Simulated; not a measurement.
Wurtzite MgTe, treated with r²SCAN+SOC (plane waves, PAW).

Numerical settings: plane-wave cutoff 560 eV, 12×12×6 k mesh (along the axes of the cell as run), Fermi–Dirac smearing 0.01 eV, PAW data made under PBE.

Properties against volume (c/a stays at 1.629):

Shape and atoms are relaxed at each volume.

| V (Å³/atom) | P (GPa) | direct gap at Γ (eV) |
|---|---|---|
| 32.477 | 1.64 | 3.103 |
| 33.154 | 0.77 | 3.001 |
| 33.830 | -0.01 | 2.903 |
| 34.507 | -0.72 | 2.808 |
| 35.184 | -1.36 | 2.716 |

A straight line through the gaps at Γ against ln V gives a volume deformation potential dE_g(Γ)/d ln V of -4.8 eV: the gap at Γ widens under compression.

Note: the bulk modulus comes from volumes at which shape and atoms were relaxed.
